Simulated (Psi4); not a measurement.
# [BH4]− (SMILES [H][B-]([H])([H])[H]) at M06-L/def2-TZVPPD (sweep point 5)

Aim: the energy change on altering one bond length of [BH4]− at M06-L/def2-TZVPPD (sweep point 5), from 2 runs. 

The calculation is run with Psi4 1.11.

## Step 1: The system as given

[BH4]−: 5 atoms, total charge -1, spin state singlet. SMILES: `[H][B-]([H])([H])[H]`. The coordinates come from a GFN2-xTB relaxation.

Bond lengths: B1–H2 1.229 Å, B1–H3 1.229 Å, B1–H4 1.229 Å, B1–H5 1.229 Å. Angles: H2–B1–H3 109.5°, H2–B1–H4 109.5°, H2–B1–H5 109.5°, H3–B1–H4 109.5°, H3–B1–H5 109.5°, H4–B1–H5 109.5°.

## Step 2: The energy at M06-L/def2-TZVPPD (sweep point 5)

Input file calc.dat:

```
memory 1600 mb

molecule {
  -1 1
  B      0.000000    -0.000190    -0.000050
  H      0.011880    -0.020580     1.229120
  H      1.154650     0.011840    -0.420810
  H     -0.587600     1.007810    -0.387560
  H     -0.578930    -0.998880    -0.420690
  units angstrom
  symmetry c1
}

set basis def2-TZVPPD
set puream true
set scf_type pk
set dft_radial_points 99
set dft_spherical_points 590

e_tot, wfn = energy('m06-l', return_wfn=True)
```

Run with:

```console
psi4 -i calc.dat -o calc.out -n 1
```

calc.out, cut to the lines that bear on the results:

```text
[...]
  Running in c1 symmetry.
[...]
  Nuclear repulsion =   10.192673175633663
[...]
  Multiplicity = 1
[...]
  Nalpha       = 5
  Nbeta        = 5
[...]
    Number of basis functions: 105
[...]
   @RKS iter   1:   -26.95177659169412   -2.71903e-01   6.38543e-03 DIIS/ADIIS
[...]
   @RKS iter   8:   -27.26508108532252   -6.79890e-08   2.96964e-07 DIIS
[...]
    Orbital Energies [Eh]
    ---------------------
    Doubly Occupied:
       1A     -6.322997     2A     -0.220690     3A     -0.030326
       4A     -0.030271     5A     -0.030242
[...]
  @RKS Final Energy:   -27.26508108532252
   => Energetics <=
    Nuclear Repulsion Energy =             10.1926731756336633
    One-Electron Energy =                 -57.8704149504806580
    Two-Electron Energy =                  26.1486294783656703
    DFT Exchange-Correlation Energy =      -5.7359687888412001
    Empirical Dispersion Energy =           0.0000000000000000
    VV10 Nonlocal Energy =                  0.0000000000000000
    Total Energy =                        -27.2650810853225209
[...]
 Multipole Moments:
 ------------------------------------------------------------------------------------
     Multipole            Electronic (a.u.)      Nuclear  (a.u.)        Total (a.u.)
 ------------------------------------------------------------------------------------
 L = 1.  Multiply by 2.5417464519 to convert [e a0] to [Debye]
 Dipole X            :          0.0000394           -0.0000000            0.0000394
 Dipole Y            :         -0.0015489            0.0007126           -0.0008364
 Dipole Z            :         -0.0006401            0.0001950           -0.0004450
 Magnitude           :                                                    0.0009482
[...]
```

It took 23 s on 1 thread of Intel Xeon Platinum 8488C (Sapphire Rapids), shared host; peak memory 0.66 GiB.

## Step 3: The distorted shape, same level

Input file job.in:

```
memory 1600 mb

molecule {
  -1 1
  B      0.463146     0.798765     0.336463
  H      0.475026     0.778375     1.565633
  H      1.617796     0.810795    -0.084297
  H     -0.124454     1.806765    -0.051047
  H     -0.578930    -0.998880    -0.420690
  symmetry c1
}

set {
  basis def2-TZVPPD
  puream true
  scf_type pk
  dft_radial_points 99
  dft_spherical_points 590
}

energy("m06-l")
```

Run with:

```console
psi4 job.in job.out -n 1
```

job.out, cut to the lines that bear on the results:

```text
[...]
  Running in c1 symmetry.
[...]
  Nuclear repulsion =    8.998392953855452
[...]
  Multiplicity = 1
[...]
  Nalpha       = 5
  Nbeta        = 5
[...]
    Number of basis functions: 105
[...]
   @RKS iter   1:   -26.79637549306699   -2.32096e-01   6.69319e-03 ADIIS/DIIS
[...]
   @RKS iter   9:   -27.18712723554625   -3.19232e-08   3.83414e-07 DIIS
[...]
    Orbital Energies [Eh]
    ---------------------
    Doubly Occupied:
       1A     -6.426392     2A     -0.248638     3A     -0.077905
       4A     -0.077868     5A      0.006521
[...]
  @RKS Final Energy:   -27.18712723554625
   => Energetics <=
    Nuclear Repulsion Energy =              8.9983929538554523
    One-Electron Energy =                 -55.0266333604413660
    Two-Electron Energy =                  24.4386175168408180
    DFT Exchange-Correlation Energy =      -5.5975043458011555
    Empirical Dispersion Energy =           0.0000000000000000
    VV10 Nonlocal Energy =                  0.0000000000000000
    Total Energy =                        -27.1871272355462530
[...]
 Multipole Moments:
 ------------------------------------------------------------------------------------
     Multipole            Electronic (a.u.)      Nuclear  (a.u.)        Total (a.u.)
 ------------------------------------------------------------------------------------
 L = 1.  Multiply by 2.5417464519 to convert [e a0] to [Debye]
 Dipole X            :          1.1283845           -0.3474073            0.7809772
 Dipole Y            :          1.9452238           -0.5985861            1.3466377
 Dipole Z            :          0.8193490           -0.2522244            0.5671246
 Magnitude           :                                                    1.6568008
[...]
```

It took 23 s on 1 thread of Intel Xeon Platinum 8488C (Sapphire Rapids), shared host; peak memory 0.67 GiB.

## Step 4: Outcome

At M06-L/def2-TZVPPD (sweep point 5):

| quantity | value |
| --- | --- |
| first shape: total energy | -27.26508 Eh |
| first shape: HOMO energy | -0.82 eV |
| first shape: LUMO energy | 4.10 eV |
| first shape: HOMO–LUMO gap (to an unbound level, set by the basis) | 4.92 eV |
| distorted shape: total energy | -27.18713 Eh |
| distorted shape: HOMO energy | 0.18 eV |
| distorted shape: LUMO energy | 3.92 eV |
| distorted shape: HOMO–LUMO gap (to an unbound level, set by the basis) | 3.74 eV |
| energy change with the B1–H5 bond stretched from 1.229 to 2.211 Å | 2.121 eV |

**Reading.** With the B1–H5 bond stretched from 1.229 to 2.211 Å the energy rises by 2.12 eV (205 kJ/mol). The first shape isn't relaxed at this level, so the change isn't measured from a minimum. The HOMO (distorted shape) lies at positive energy, 0.18 eV, as semi-local functionals often give for anions; only total energies tell whether the electron is bound.
